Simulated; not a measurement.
Someone proposes this structure and relaxes it. [C2H]+, multiplicity 1.

```xyz
3

C      1.1436     0.0965     0.0527
C     -0.0249     0.0117    -0.0282
H     -1.1187    -0.1082    -0.0245
```
Charge +1, spin multiplicity 1.

**Question.** Describe the outcome of relaxing it with r2SCANh/def2-TZVP, unrestricted as run.

**Answer.** After 5 energy evaluations the energy has fallen by 6.68 kcal/mol and the intended bonds are there. The end point (C∞v): minimum.

Final geometry:
```xyz
3

C      1.1888     0.1068     0.0421
C     -0.0546    -0.0048    -0.0021
H     -1.1342    -0.1020    -0.0400
```

At this level the state lies 12.5 kcal/mol above the end found at multiplicity 3. This linear structure has bending modes that are not degenerate, as happens for one component of a Π or Δ state; one real determinant describes such a state only in part, and the triplet of the same configuration is expected lower. With <S²> = 1.04, this M_S = 0 solution mixes singlet and triplet and is not a pure singlet. Bonds are judged by distance (1.2 times the sum of covalent radii, 1.32 for bridging hydrogen, 1.5 where pieces are held stiffly; atoms across a flat four-ring of two O, N, S or halogen bridges, and doubly bridged s-block atoms, are not joined).
